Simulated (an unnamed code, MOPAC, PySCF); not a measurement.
Pair of molecules: HCl (SMILES Cl) (first 2 atoms) with HCl (SMILES Cl); geometry from B3LYP-D3(BJ)/def2-TZVP, rigid monomers moved along the line of their centres of mass till Cl1···H4 is 2.24 Å.
(charge 0, multiplicity 1):
| atom | x (Å) | y (Å) | z (Å) |
|---|---|---|---|
| Cl | 0.1615 | 0.4701 | 0.0703 |
| H | -0.6097 | -0.4458 | -0.3928 |
| Cl | -0.6369 | -0.8900 | 3.1936 |
| H | -0.2174 | -0.2446 | 2.1607 |

Monomers are frozen at their geometry in the pair; levels with a basis set take the counterpoise correction. Rows marked so take none.

Correlated levels freeze the cores. CBS: X⁻³ extrapolation of the correlation energy, Hartree–Fock from the larger set. Rows in 6-31G*, LANL2DZ carry no dispersion term and start afresh at each structure (6-31G* with six Cartesian d functions). MP2/6-31G* freezes PySCF's default core. LANL2DZ brings its own core potentials from Na on. The state reached by PM6, PM7 isn't checked; PM7 holds dispersion and hydrogen-bond terms.

The values were computed with the unnamed code (Gaussian orbitals); MOPAC for PM6, PM7 (differences of heats of formation); PySCF for 6-31G* rows, LANL2DZ rows, the dispersion terms. Values without a source in brackets are computed.

Other levels give for the interaction energy: PBE/def2-TZVPPD -6.5; B3LYP/def2-TZVPPD -1.7; B3LYP-D3(BJ)/def2-TZVPPD -7.2; wB97M-V/def2-TZVPPD -4.8; MP2/CBS(aug-cc-pV(T+d)Z, aug-cc-pV(Q+d)Z) + ΔCCSD(T)/aug-cc-pV(T+d)Z -5.5 kJ/mol.

Common cheap choices:

| level | interaction energy (kJ/mol) | less -5.5 (MP2/CBS(aug-cc-pV(T+d)Z, aug-cc-pV(Q+d)Z) + ΔCCSD(T)/aug-cc-pV(T+d)Z) |
|---|---|---|
| PM6 | 1.7 | 7.2 |
| PM7 | -2.4 | 3.1 |
| HF/6-31G* | 7.6 | 13.1 |
| HF/6-31G* (no counterpoise) | 5.7 | 11.2 |
| BP86/6-31G* (no counterpoise) | -4.0 | 1.5 |
| B3LYP/LANL2DZ (no counterpoise) | -4.6 | 0.8 |
| MP2/6-31G* | 3.6 | 9.1 |
| MP2/6-31G* (no counterpoise) | -1.7 | 3.8 |

The unnamed code is an electronic-structure program.
